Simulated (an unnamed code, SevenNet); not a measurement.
For K3Sb (P6₃/mmc, No. 194), the machine-learned potential SevenNet-0 (trained on PBE and PBE+U data) gives:

```
Item                          Value
-------------------  --------------
lattice constant a          6.099 Å
lattice parameter c        10.872 Å
formation enthalpy   -0.437 eV/atom
```

Problem. What does r²SCAN in the unnamed code (plane waves, PAW) give for the same quantities?

Solution. 
- lattice constant a: 6.072 Å (shrinks by 0.4 %)
- lattice parameter c: 10.762 Å (falls by 1.0 %)
- formation enthalpy: -0.558 eV/atom (moves by -0.121 eV/atom)

Changes are worked out from the printed values.

Unless a cell is named, each level is at its own relaxed cell (SevenNet-0 43.78, r²SCAN 42.95 Å³/atom).

Levels without +SOC leave out spin–orbit coupling, which shifts energies and cells of such heavy elements.

The unnamed code's density-functional and Hartree–Fock values are scalar-relativistic unless marked +SOC, with PAW data made under PBE.

The unnamed code is an electronic-structure program.
